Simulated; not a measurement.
Reaction: C3H6O (SMILES C=CCO) → C3H5 (SMILES [CH2]C=C, doublet) + HO (SMILES [OH], doublet) (the C-O bond breaks)
Each species at its own B3LYP-D3(BJ)/def2-TZVP minimum, one conformer.

Quantity: bond dissociation energy (enthalpy at 298 K, B3LYP-D3(BJ) rigid-rotor harmonic-oscillator terms), in kJ/mol. Radicals and triplets start from unrestricted determinants; spin-orbit coupling is neglected. CBS(X,Y): correlation extrapolated as X^-3, Hartree-Fock from the larger set. A bracket is a step between two methods taken in the basis named. Functionals run without relativity, which enters their misses. 'core' is core correlation in cc-pwCVTZ, 'X2C' scalar relativity in cc-pVTZ-DK, both at CCSD(T). The UHF reference of C3H5 ([CH2]C=C, doublet) is spin-contaminated (<S^2> up to 0.20 over the pure value in the sets run).

CCSD(T)/CBS(cc-pVTZ,cc-pVQZ) + [CCSDT(Q) - CCSD(T)]/cc-pVDZ + core + X2C gives 334.4 kJ/mol.

Task: How far off this value is PBE/def2-TZVPD, in which direction, and which of these levels come nearer: r2SCAN/def2-TZVPD, B3LYP/def2-TZVPD, PBE0/def2-TZVPD, wB97M-V/def2-TZVPD, CCSD(T)/CBS(cc-pVTZ,cc-pVQZ) + core + X2C?

Result: PBE gives 328.1 kJ/mol, 6.3 kJ/mol below it. Differences of the others: r2SCAN/def2-TZVPD -37.7; B3LYP/def2-TZVPD -33.7; PBE0/def2-TZVPD -21.2; wB97M-V/def2-TZVPD -4.0; CCSD(T)/CBS(cc-pVTZ,cc-pVQZ) + core + X2C 1.3 kJ/mol. Nearer than PBE: wB97M-V/def2-TZVPD, CCSD(T)/CBS(cc-pVTZ,cc-pVQZ) + core + X2C.
